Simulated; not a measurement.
We consider Li₃Bi (Fm-3m, No. 225; cell taken from a computed entry), described by HSE06 (plane waves, PAW).

Numerical settings: plane-wave cutoff 500 eV, 6×6×6 k mesh, gaussian smearing 0.02 eV, scalar-relativistic PAW data made under PBE.

Cell (relaxed with r²SCAN):

```
BiLi3
1.0
    0.00000     3.35080     3.35080
    3.35080     0.00000     3.35080
    3.35080     3.35080     0.00000
Li Bi
3 1
Direct
  0.75000   0.75000   0.75000
  0.25000   0.25000   0.25000
  0.50000   0.50000   0.50000
  0.00000   0.00000   0.00000
```

Question: Give the computed band gap.

Answer: 
* **band gap**: 0.81 eV (on the SCF k mesh)

Note: cell and atoms aren't relaxed at this level (pressure -0.4 GPa).

Spin–orbit coupling is not included; with these elements it can move the gap by several tenths of an eV or more.

Static lattice: no zero-point or thermal effects.
